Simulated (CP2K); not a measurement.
# GFN1-xTB run of C3H7F (2-fluoropropane)

Aim: the energy change on altering one bond length of C3H7F (2-fluoropropane) at GFN1-xTB, from 2 runs. 

The calculation is run with CP2K 2026.2.

2 further runs of the same task are left out: 2 that didn't finish.

## Step 1: Starting point

C3H7F: 11 atoms, total charge 0, spin state singlet. As SMILES, `CC(C)F`. Geometry: relaxed at PBE0-D4/def2-TZVP.

Bond lengths: C1–C2 1.508 Å, C2–C3 1.508 Å, C2–F4 1.396 Å, C1–H5 1.091 Å, C1–H6 1.092 Å, C1–H7 1.092 Å, C2–H8 1.096 Å, C3–H9 1.092 Å, C3–H10 1.091 Å, C3–H11 1.092 Å. Some angles: C1–C2–C3 113.9°, C1–C2–F4 108.3°, C3–C2–F4 108.3°, C1–C2–H8 110.1°, C3–C2–H8 110.1°, F4–C2–H8 105.9°, C2–C1–H5 110.6°, C2–C1–H6 110.3°, C2–C1–H7 110.4°, C2–C3–H9 110.4°.

## Step 2: A single-point energy at GFN1-xTB

qs.inp

```
&FORCE_EVAL
  METHOD QS
  &DFT
    &QS
      METHOD XTB
      EPS_DEFAULT 1.0E-10
      &XTB
        GFN_TYPE 1
        CHECK_ATOMIC_CHARGES F
      &END
    &END
    &POISSON
      PERIODIC NONE
      POISSON_SOLVER ANALYTIC
    &END
    &SCF
      SCF_GUESS ATOMIC
      EPS_SCF 1.0E-07
      MAX_SCF 30
      &OT
        MINIMIZER DIIS
        PRECONDITIONER FULL_SINGLE_INVERSE
      &END
      &OUTER_SCF
        EPS_SCF 1.0E-07
        MAX_SCF 8
      &END
    &END
    &PRINT
      &MOMENTS
        PERIODIC F
        REFERENCE COM
        MAX_MOMENT 1
      &END
      &MO_CUBES
        NLUMO 5
        NHOMO -1
        WRITE_CUBE F
      &END
      &HIRSHFELD OFF
      &END
    &END
  &END
  &SUBSYS
    &CELL
      ABC 19 19.6 19.1
      PERIODIC NONE
    &END
    &COORD
      C     -0.234500     1.045100    -0.703000
      C     -0.479600    -0.306600    -0.081300
      C      0.626400    -0.766200     0.834700
      F     -0.614100    -1.242400    -1.108400
      H     -1.041900     1.303400    -1.390000
      H     -0.180600     1.814100     0.071000
      H      0.707700     1.043900    -1.256000
      H     -1.436600    -0.307200     0.453700
      H      1.578500    -0.788700     0.299400
      H      0.417300    -1.766700     1.216600
      H      0.722800    -0.085600     1.683800
    &END
    &TOPOLOGY
      &CENTER_COORDINATES
      &END
    &END
  &END
&END

&GLOBAL
  PROJECT qs
  RUN_TYPE ENERGY
  PRINT_LEVEL MEDIUM
&END
```

Launch:

```sh
OMP_NUM_THREADS=1 cp2k.psmp -i qs.inp -o qs.out
```

Output:

```text
CP2K| version string:                                       CP2K version 2026.2
[...]
 GLOBAL| Method name                                                        CP2K
[...]
 GLOBAL| Run type                                                         ENERGY
[...]
                             - Atoms:                                         11
[...]
                             - Spherical basis functions:                     30
[...]
 Number of electrons:                                                         26
[...]
     1 OT DIIS     0.80E-01    0.0     0.05062616       -15.2297657271 -1.52E+01
[...]
    12 OT DIIS     0.80E-01    0.0     0.00000009       -15.2745604160 -9.58E-12
  *** SCF run converged in    12 steps ***
[...]
 TB_DIPOLE| Moment [Debye]          0.42268649       1.52568982       1.56070475
 TB_DIPOLE| Derivative [a.u.]       0.00000000       0.00000000       0.00000000
[...]
 ENERGY| Total FORCE_EVAL ( QS ) energy [hartree]            -15.274560416003741
[...]
```

It took 0.32 s on 1 thread of Arm Neoverse V2, shared host; peak memory 0.15 GiB.

## Step 3: The distorted shape at the same level

mol.inp

```
&GLOBAL
 PROJECT mol
 RUN_TYPE ENERGY
 PRINT_LEVEL MEDIUM
&END

&FORCE_EVAL
 METHOD QUICKSTEP
 &DFT
  &QS
   METHOD XTB
   EPS_DEFAULT 1.0E-10
   &XTB
    GFN_TYPE 1
    CHECK_ATOMIC_CHARGES F
   &END
  &END
  &POISSON
   PERIODIC NONE
   POISSON_SOLVER ANALYTIC
  &END
  &SCF
   SCF_GUESS ATOMIC
   EPS_SCF 1.0E-07
   MAX_SCF 30
   &OT
    MINIMIZER DIIS
    PRECONDITIONER FULL_SINGLE_INVERSE
   &END
   &OUTER_SCF
    EPS_SCF 1.0E-07
    MAX_SCF 8
   &END
  &END
  &PRINT
   &MOMENTS
    PERIODIC F
    REFERENCE COM
    MAX_MOMENT 1
   &END
   &MO_CUBES
    NLUMO 5
    NHOMO -1
    WRITE_CUBE F
   &END
   &HIRSHFELD OFF
   &END
  &END
 &END
 &SUBSYS
  &CELL
   ABC 19 19.6 19.1
   PERIODIC NONE
  &END
  &COORD
   C     -0.375854     1.045280    -0.620036
   C     -0.620954    -0.306420     0.001664
   C      0.485046    -0.766020     0.917664
   F     -0.755454    -1.242220    -1.025436
   H     -1.183254     1.303580    -1.307036
   H     -0.321954     1.814280     0.153964
   H      0.707700     1.043900    -1.256000
   H     -1.577954    -0.307020     0.536664
   H      1.437146    -0.788520     0.382364
   H      0.275946    -1.766520     1.299564
   H      0.581446    -0.085420     1.766764
  &END
  &TOPOLOGY
   &CENTER_COORDINATES
   &END
  &END
 &END
&END
```

Launch:

```sh
OMP_NUM_THREADS=1 cp2k.psmp -i mol.inp -o mol.out
```

Output:

```text
CP2K| version string:                                       CP2K version 2026.2
[...]
 GLOBAL| Method name                                                        CP2K
[...]
 GLOBAL| Run type                                                         ENERGY
[...]
                             - Atoms:                                         11
[...]
                             - Spherical basis functions:                     30
[...]
 Number of electrons:                                                         26
[...]
     1 OT DIIS     0.80E-01    0.0     0.05112377       -15.2170702143 -1.52E+01
[...]
    13 OT DIIS     0.80E-01    0.0     0.00000004       -15.2625065659 -6.89E-13
  *** SCF run converged in    13 steps ***
[...]
 TB_DIPOLE| Moment [Debye]          0.37039905       1.50272717       1.59944254
 TB_DIPOLE| Derivative [a.u.]       0.00000000       0.00000000       0.00000000
[...]
 ENERGY| Total FORCE_EVAL ( QS ) energy [hartree]            -15.262506565902036
[...]
```

Wall time 0.32 s (1 thread of Arm Neoverse V2, shared host); peak memory 0.15 GiB.

## Step 4: What came out

At GFN1-xTB:

| quantity | value |
| --- | --- |
| first shape: total energy | -15.27456 Eh |
| first shape: dipole moment (from atomic charges alone) | 2.22 D |
| first shape: HOMO energy | -12.86 eV |
| first shape: dispersion energy | -6.96 kJ/mol |
| distorted shape: total energy | -15.26251 Eh |
| distorted shape: dipole moment (from atomic charges alone) | 2.23 D |
| distorted shape: HOMO energy | -12.87 eV |
| distorted shape: dispersion energy | -6.96 kJ/mol |
| energy change with the C1–H7 bond stretched from 1.092 to 1.256 Å | 0.328 eV |

**Reading.** With the C1–H7 bond stretched from 1.092 to 1.256 Å the energy rises by 0.33 eV (31.6 kJ/mol). The first shape isn't relaxed at this level, so the change isn't measured from a minimum. The dipole (first shape) comes from point charges on the atoms alone, without atomic dipoles, so it is partial. The dipole (distorted shape) comes from point charges on the atoms alone, without atomic dipoles, so it is partial.
